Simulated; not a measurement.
Born–Oppenheimer molecular dynamics of BClFH3 (6 atoms, charge 0, multiplicity 1). It starts at the highest image of a converged band, a first-order saddle point between two minima.

The calculation used UKS PBE-D4/def2-SVPD.

```
ensemble                      : NVE (velocity Verlet)
time step                     : 0.5 fs
steps asked                   : 200
starting velocities drawn for : 100 K
seed                          : 7130
```

First frame:

```xyz
6
Properties=species:S:1:pos:R:3
B -0.288 0.052 -0.468
F 0.962 0.830 0.057
H 0.019 -0.665 -1.387
H -1.265 0.758 -0.439
H 0.806 0.067 0.990
Cl -0.234 -1.041 1.246
```

What does the run give?

The run went to its last step.

```json
{
  "steps done": "200",
  "time covered": "100 fs",
  "mean temperature over the second half": "1200 K",
  "spread of the potential energy over the second half": "2.5 meV per atom",
  "mean potential energy of the second half above the start": "-94.8 meV per atom"
}
```

The conserved energy stayed within 0.018 meV per atom of its start (net change -0.0033 meV per atom), so the integration is sound. The system heated up, since it started high on the potential surface and ran downhill. A run of 0.1 ps of so small a system gives no equilibrium averages. The orbitals stay closed-shell, which can raise the energy where a bond breaks towards radicals; this wasn't checked here.

What happens to the structure?

The step under study would form B1–Cl6, F2–H5 and break B1–F2, H5–Cl6. These pairs go: B1–Cl6 2.03 → 3.79 Å, F2–H5 1.22 → 4.27 Å, B1–F2 1.56 → 1.35 Å, H5–Cl6 1.54 → 1.31 Å. In the last frame they stand as before the step (other bonds may differ from the relaxed reactants and products). It ends as BFH2 + ClH. Pairs count as bonded within 1.25 times the sum of covalent radii (0.12 Å more for H–H). The details hang on the random start.

How do temperature and energy run in time?


```csv
time (fs),T (K),potential energy less start (eV),conserved less start (meV/atom)
0.0,100,0.000,0.00
3.0,84,0.008,0.01
6.0,71,0.015,0.01
9.0,64,0.019,0.02
12.0,100,0.000,0.01
15.0,154,-0.028,0.02
18.0,260,-0.083,0.00
21.0,377,-0.143,0.01
24.0,517,-0.215,0.00
27.0,634,-0.276,0.00
30.0,739,-0.330,0.00
33.0,845,-0.385,0.00
36.0,934,-0.431,0.00
39.0,999,-0.465,0.00
42.0,1038,-0.485,0.00
45.0,1069,-0.501,0.01
48.0,1111,-0.523,0.00
51.0,1162,-0.549,0.00
54.0,1206,-0.572,0.00
57.0,1213,-0.575,0.00
60.0,1211,-0.574,0.00
63.0,1210,-0.574,0.01
66.0,1233,-0.586,0.00
69.0,1241,-0.590,0.01
72.0,1243,-0.591,0.00
75.0,1218,-0.578,0.01
78.0,1207,-0.572,0.00
81.0,1196,-0.566,0.01
84.0,1207,-0.572,0.00
87.0,1202,-0.570,0.00
90.0,1190,-0.563,0.00
93.0,1160,-0.548,0.01
96.0,1148,-0.542,0.01
99.0,1150,-0.543,0.01
```

Run time: 4.4 min on 2 threads of Arm Neoverse V2 (shared host), peak memory 0.17 GiB.
